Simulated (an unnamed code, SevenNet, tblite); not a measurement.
## Ladder of methods for the cohesive energy of fluorite CaF2

Reference value: 5.43 ± 0.03 eV/atom (worked out here from tabulated enthalpies at 298 K, copied from a table, unchecked, brought to a static lattice with a Debye model, atoms in their spin–orbit ground levels; inputs from the CRC Handbook).

```tsv
level (code)	value (eV/atom)	cell (Å³/atom)	error (eV/atom)
GFN1-xTB (tblite)	3.36	11.30	-2.07
SevenNet-0	4.63	14.01	-0.80
LDA (unnamed code)	6.09	12.59	+0.66
PBE (unnamed code)	5.33	13.95	-0.10
r²SCAN (unnamed code)	5.53	13.41	+0.10
HSE06 (unnamed code)	5.20	13.62	-0.23
Hartree–Fock (unnamed code)	4.20	13.99	-1.23
```

Leaving aside GFN1-xTB (doubt noted below), SevenNet-0 (doubt noted below): Once the reference is moved by up to 0.20 eV/atom (a margin picked here for doubts on the reference and the settings) and values within 0.03 eV/atom count as equal, the nearest can be PBE (-0.10 eV/atom), r²SCAN (+0.10 eV/atom) or HSE06 (-0.23 eV/atom). Farthest off among them: Hartree–Fock (-1.23 eV/atom).

GFN1-xTB: the free atoms are run in the same model without spin. GFN1-xTB: the method was fitted mainly to molecules. GFN1-xTB: the run uses a supercell at the zone centre in place of a k mesh. SevenNet-0: free atoms can lie outside what these potentials were trained on. Each level is taken at its own relaxed cell. Cutoffs and k meshes differ between the levels. The unnamed code's density-functional and Hartree–Fock values are scalar-relativistic unless marked +SOC, with PAW data made under PBE.

Machine-learned potentials (SevenNet-0) are trained on DFT data: a solid inside that data is no test of them.

Differences are worked out from the printed values.

The unnamed code is a program for electronic structure.
